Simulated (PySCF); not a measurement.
Geometries of 5 isomers of C3H5N, from PBE0-D3(BJ)/def2-SVP geometry optimisation, gas phase (PySCF 2.14.0). One conformer each, no zero-point energy, no frequencies.

Question: Which is lowest in electronic energy at this level?
A.
```xyz
9
angstrom
C     -1.195    0.294    0.060
C      0.103   -0.463    0.040
C      1.401    0.178    0.064
N      1.089   -0.203   -1.088
H     -1.062    1.313   -0.332
H     -1.592    0.370    1.085
H     -1.955   -0.212   -0.556
H      0.033   -1.516    0.352
H      2.222    0.700    0.564
```
B.
```xyz
9
angstrom
C     -0.963    0.297   -0.014
C      0.356   -0.392   -0.354
C      1.439   -0.029    0.554
N      2.283    0.273    1.285
H     -1.744   -0.014   -0.723
H     -1.296    0.036    1.000
H     -0.864    1.390   -0.069
H      0.244   -1.488   -0.325
H      0.677   -0.141   -1.379
```
C.
```xyz
9
angstrom
C      2.033   -0.238   -0.364
C      0.876   -0.317   -0.010
C     -0.534   -0.365    0.395
N     -1.354    0.754   -0.031
H      3.058   -0.170   -0.677
H     -0.585   -0.448    1.494
H     -0.980   -1.300    0.013
H     -1.325    0.833   -1.046
H     -0.959    1.622    0.326
```
D.
```xyz
9
angstrom
C      2.246   -0.382   -1.236
N      1.344    0.068   -0.636
C      0.233    0.576    0.079
C     -0.857   -0.467    0.265
H      0.592    0.942    1.054
H     -0.154    1.451   -0.467
H     -1.229   -0.822   -0.707
H     -1.698   -0.032    0.822
H     -0.477   -1.334    0.825
```
E.
```xyz
9
angstrom
C     -1.489   -0.130    0.167
C     -0.257    0.378    0.048
C      0.936   -0.453   -0.131
N      2.138   -0.055   -0.253
H     -2.365    0.508    0.300
H     -1.658   -1.211    0.134
H     -0.100    1.464    0.082
H      0.754   -1.542   -0.162
H      2.173    0.971   -0.209
```

Answer: B. That is `CCC#N` (ethyl cyanide), 19.3 kcal/mol below the next.

| SMILES | atoms numbered as above | E (Eh) | relative (kcal/mol) | relative (kJ/mol) | dipole (D) |
| --- | --- | --- | --- | --- | --- |
| CCC#N | [CH3:1][CH2:2][C:3]#[N:4] | -171.73334 | 0.0 | 0.0 | 3.90 |
| [H]/N=C\C=C | [H]/[N:4]=[CH:3]\[CH:2]=[CH2:1] | -171.70266 | 19.3 | 80.6 | 2.52 |
| [C-]#[N+]CC | [C-:1]#[N+:2][CH2:3][CH3:4] | -171.70000 | 20.9 | 87.5 | 3.95 |
| C[C@@H]1C=N1 | [CH3:1][C@@H:2]1[CH:3]=[N:4]1 | -171.67145 | 38.8 | 162.5 | 2.11 |
| C#CCN | [CH:1]#[C:2][CH2:3][NH2:4] | -171.66560 | 42.5 | 177.9 | 0.79 |

As drawn, the lowest has a C≡N group, which the highest lacks; the highest has a C≡C bond and an N–H bond, which the lowest lacks.

Cost: 5 timed runs behind this (PBE0-D3(BJ)/def2-SVP geometry optimisation; inputs of 9 atoms) took 7.8 to 18 s of wall time each (median 13 s), on one thread of Arm Neoverse V1 (where recorded). Some hosts were shared with other jobs, which can slow a run.
